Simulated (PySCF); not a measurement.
Bonds broken one at a time in the series B CH3-SiH3. Gas-phase values, no solvent. Strings in code marks are SMILES.

The numbers are results of PBE-D3(BJ)/def2-TZVP // B3LYP-D3(BJ)/def2-TZVP (PySCF 2.14.0), not measurements. 

```csv
species,dipole moment (D)
whole molecule (`CB(C)C`),0.09
radical fragment (`C[B]C`),1.13
radical fragment (`[CH3]`),0.00
whole molecule (`CB(C)[SiH3]`),1.39
radical fragment (`[B](C)[SiH3]`),1.56
radical fragment (`[SiH3]`),0.03
whole molecule (`CB([SiH3])[SiH3]`),1.33
radical fragment (`[SiH3][B][SiH3]`),0.06
whole molecule (`[SiH3]B([SiH3])[SiH3]`),0.06
```
